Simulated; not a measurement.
A nudged elastic band was laid between two geometries of C$_{2}$H$_{5}$FN$_{2}$O (11 atoms, charge 0, multiplicity 1).

Level of theory: RKS r2SCANh-D4/STO-3G.

| Property | Result |
| --- | --- |
| movable images | 7 |
| climbing image | yes |
| spring | 5.0 eV/Å² |
| optimiser | quadratic models (default) |
| start path | through a guess of the saddle point |
| force threshold | 0.05 eV/Å |
| iteration limit | 41 |
| end points | relaxed |

Initial state:

```xyz
11
Properties=species:S:1:pos:R:3
C 0.069 -1.836 -0.533
N -0.648 -0.890 0.009
C 0.040 0.501 -0.135
N 0.003 1.242 1.190
O -0.758 1.215 -1.099
F 1.372 0.409 -0.540
H -0.306 -2.871 -0.491
H 1.042 -1.669 -1.031
H -0.880 0.879 1.645
H 0.763 0.791 1.770
H -0.632 2.171 -0.765
```

Final state:

```xyz
11
Properties=species:S:1:pos:R:3
C -0.317 -1.949 -0.461
N 0.217 -1.276 0.522
C 0.518 1.450 0.005
N -0.261 1.866 0.985
O 0.021 1.278 -1.297
F 1.849 1.167 0.026
H -1.147 -2.675 -0.384
H 0.083 -1.788 -1.475
H -0.312 -1.566 1.410
H 0.372 1.907 1.841
H -0.956 1.529 -1.150
```

Task: Which bonds break or form, and what moves?

Result: Bonds broken: N2–C3, N4–H9. Bonds formed: N2–H9. C2H5FN2O becomes CH2FNO + CH3N.

Task: What energy profile does the band end with?

Result: It converged. The highest image is number 5 of 0 to 8, 47.7 kcal/mol above the first end and 23.4 kcal/mol above the last; the last end lies 24.3 kcal/mol above the first. The profile has 2 maxima (images 2, 5) with wells between them (image 3): this band takes more than one step, which may be the mechanism or a detour left from its start path. A structure lower than the first end lies on the path between it and the top, so the climb from that side starts below the end, which may itself be a saddle point or a shallow side well. Neighbouring images differ by up to 1.6 eV, so the band resolves the path poorly. A vibrational analysis at the climbing image gives one clearly imaginary mode, 1050i cm⁻¹: a first-order saddle point. The orbitals stay closed-shell, which can raise the energy where a bond breaks towards radicals; this wasn't checked here. Limits of this set-up: minimal basis.

| image | path coordinate (Å) | energy (kcal/mol) | N2–C3 (Å) | N4–H9 (Å) | N2–H9 (Å) |
| --- | --- | --- | --- | --- | --- |
| 0 | 0.00 | 0.0 | 1.56 | 1.06 | 2.42 |
| 1 | 1.03 | 0.8 | 1.56 | 1.06 | 2.39 |
| 2 | 2.07 | 1.1 | 1.57 | 1.06 | 2.35 |
| 3 | 3.10 | -0.3 | 1.57 | 1.06 | 2.30 |
| 4 | 4.14 | 11.0 | 1.61 | 1.07 | 1.82 |
| 5 | 5.17 | 47.7 | 1.92 | 1.45 | 1.19 |
| 6 | 5.98 | 27.2 | 2.40 | 2.27 | 1.07 |
| 7 | 6.80 | 24.3 | 2.79 | 2.84 | 1.07 |
| 8 | 7.61 | 24.3 | 2.79 | 3.46 | 1.07 |

Task: What is the geometry of the highest image?

Result: 
```xyz
11
Properties=species:S:1:pos:R:3:forces:R:3
C -0.254 -1.692 -0.507 0.00 0.00 0.00
N 0.372 -0.917 0.346 0.00 0.00 0.00
C 0.512 0.972 0.023 0.00 0.00 0.00
N -0.364 1.078 1.134 0.00 0.00 0.00
O -0.013 1.182 -1.270 0.00 0.00 0.00
F 1.828 1.312 0.043 0.00 0.00 0.00
H -1.097 -2.343 -0.224 0.00 0.00 0.00
H 0.044 -1.710 -1.568 0.00 0.00 0.00
H -0.272 -0.368 1.181 0.00 0.00 0.00
H 0.321 1.273 1.930 0.00 0.00 0.00
H -1.012 1.157 -1.069 0.00 0.00 0.00
```

The band took 23 iterations and of the order of 13 core-minutes.

Time of the run: 13 min on 1 thread of AMD EPYC 7R43 64-Core Processor (Zen 3), with other jobs on the host, peak memory 0.13 GiB.
